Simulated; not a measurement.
**BSCl: ionisation energy by level of theory**

Aim: the vertical ionisation energy of BSCl, as cation minus neutral at the neutral's geometry, on several levels, and how well −ε(HOMO) stands in for it.

Computed with an electronic-structure code, Gaussian basis. Level: unrestricted cation, the program's frozen cores in correlated methods.

The runs, in order: UKS PBE-D4/def2-TZVPP; UKS r2SCAN-D4/def2-TZVPP; UKS PBE0-D4/def2-TZVPP; UKS B3LYP-D4/def2-TZVPP; UKS wB97X-V/def2-TZVPP; UKS wB97M-V/def2-TZVPP; UKS B2PLYP/def2-TZVPP; UHF-CCSD(T)/def2-TZVPP; UHF-CCSD(T)/def2-QZVPP; extrapolation to the limit; then −ε(HOMO) from the neutral's earlier runs with LDA (SPW92), PBE-D4, revPBE-D4, BLYP-D4, r2SCAN-D4, B97M-V, PBE0-D4, B3LYP-D4, r2SCANh-D4, r2SCAN0-D4, HSE06-D4, BHLYP-D4, CAM-B3LYP-D4, LC-ωPBE, ωB97X-V, ωB97M-V.

## 1. The geometry

An earlier PBE0-D4 in a triple-zeta def2 set relaxation fixed the geometry.

SMILES `S=BCl`, 3 atoms, charge 0, spin multiplicity 1.

Atoms are counted from 1 here; the program's logs count them from 0.

Bond lengths: S1–B2 1.606 Å, B2–Cl3 1.677 Å. Angles: S1–B2–Cl3 180.0°.

Coordinates:

```xyz
3
charge 0, multiplicity 1
S    -1.04920    1.16534   -0.44397
B    -0.01526    0.01692   -0.00646
Cl    1.06446   -1.18227    0.45043
```

## 2. Cation, UKS PBE-D4/def2-TZVPP

The input, in.yaml:

```yaml
crystal:
  periodic: [false, false, false]
  atoms:
    - {symbol: S, position_ang: [-1.049205, 1.165341, -0.443974]}
    - {symbol: B, position_ang: [-0.015259, 0.016922, -0.006463]}
    - {symbol: Cl, position_ang: [1.064463, -1.182273, 0.450427]}
basis:
  gaussian: {orbitals: def2-TZVPP}
total_charge: 1
magnetization: {spin_polarized: true, initial_magnetization: 1}
hamiltonian: {xc: pbe, dispersion: d4}
```

On the command line:

```
dft run in.yaml --threads 2 --pin off --events-out ev --progress --plain --max-ram 32768MiB --backend cpu
```

Further steps of the session: Cation, UKS r2SCAN-D4/def2-TZVPP; Cation, UKS PBE0-D4/def2-TZVPP; Cation, UKS B3LYP-D4/def2-TZVPP; Cation, UKS wB97X-V/def2-TZVPP; Cation, UKS wB97M-V/def2-TZVPP; Cation, UKS B2PLYP (frozen core)/def2-TZVPP; Cation, UHF-CCSD(T)/def2-TZVPP; Cation, UHF-CCSD(T)/def2-QZVPP.

Q: Predict the results of all the runs planned. Wanted: ionisation energy, CCSD(T)/CBS; nearest functional by difference; nearest −ε(HOMO); −ε(HOMO) of PBE; T1 of the cation.

**Answer**, as computed:

| quantity | value |
| --- | --- |
| ionisation energy, CCSD(T)/CBS | 10.82 eV |
| nearest functional by difference | ωB97X-V (-0.20 eV) |
| nearest −ε(HOMO) | LC-ωPBE (+0.08 eV) |
| −ε(HOMO) of PBE | 7.08 eV |
| T1 of the cation | 0.022 |

**Reading.** Energy differences with functionals land within 0.29 eV of the reference. −ε(HOMO) of PBE misses by 3.7 eV, since self-interaction lifts the level. Among orbital estimates LC-ωPBE comes nearest. Hartree-Fock falls 1.37 eV short, as the neutral has more correlation energy than the cation.

Time and hardware: 28 of the runs behind this (inputs of 3 atoms) took 0.76 to 81 s of wall time each (median 3.9 s), on 2 threads of AMD EPYC 7R13, plus one NVIDIA H100 GPU for 2 of the runs. For example: revPBE-D4/def2-TZVPP single point, 1.2 s on 2 threads; BHLYP-D4/def2-TZVPP single point, 2.3 s on 2 threads; LC-wPBE/def2-TZVPP single point, 3.8 s on 2 threads; CCSD(T)/def2-TZVPP single point, 10 s on 2 threads; CCSD(T)/def2-QZVPP, 23 s on one NVIDIA H100 GPU, with 2 threads; wB97M-V/def2-TZVPP, 81 s on 2 threads. This isn't a like-for-like benchmark. The hosts and some GPUs were shared, and the program was a development build.
